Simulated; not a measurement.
in.yaml

```yaml
crystal:
  periodic: [false, false, false]
  atoms:
    - {symbol: S, position_ang: [0.000000, -0.119495, -0.067179]}
    - {symbol: H, position_ang: [0.000000, 0.809656, -1.034381]}
    - {symbol: H, position_ang: [0.000000, 2.991762, 3.171518]}
basis:
  gaussian: {orbitals: cc-pVDZ}
correlation: {method: sc_nevpt2, electrons: outside_noble_gas, active_space: {window: {electrons: 2, orbitals: 2}, states: [{multiplicity: 2, weights: [1, 1, 1, 1, 1, 1, 1, 1, 1, 1, 1, 1, 1, 1, 1, 1, 1, 1, 1, 1, 1, 1, 1, 1, 1, 1, 1, 1, 1, 1]}]}}
```

```sh
$ dft run in.yaml --threads 1 --pin off --events-out ev --progress --plain --max-ram 2393MiB
```

(1) One thing in this input was set wrong on purpose, beside settings that are merely unusual. What is the gravest fault, and what does the program do?

## Answers

(1) Impossible set of states or weights. How the run ends: stopped by an error.
```
469 factors; integrals over basis functions are off by at most 1.4e-7 eV
mean field evaluation 1: about -10835.1966 eV, gradient 1.9e1 eV
mean field evaluation 2: about -10835.1973 eV, gradient 1.9e1 eV
mean field evaluation 4: about -10833.5923 eV, gradient 2.6e1 eV
mean field evaluation 8: about -10840.7911 eV, gradient 7.1e-2 eV
mean field evaluation 16: about -10840.7877 eV, gradient 1.6e-6 eV
mean field evaluation 32: about -10840.3037 eV, gradient 2.4e0 eV
mean field evaluation 64: about -10840.4984 eV, gradient 6.6e0 eV
mean field evaluation 96: about -10840.7877 eV, gradient 2.1e-6 eV
mean field -10840.78765455 eV, -398.3915981551 hartree, gradient 2.1e-6 eV, S^2 0.000000; 7 other end points of the search recorded, 0 dependent functions left out; unrestricted orbitals would lower it
reference -10840.78765455 eV, -398.3915981551 hartree; 9, 9 occupied and 19, 19 virtual orbitals, 469 factors
Error: 2 electrons in 2 orbitals have no state of multiplicity 2
```

The calculation behind this (3 atoms in its input) lasted 0.27 s of wall time on one thread of Arm Neoverse V2. The host was shared with other jobs. The program was a development build.
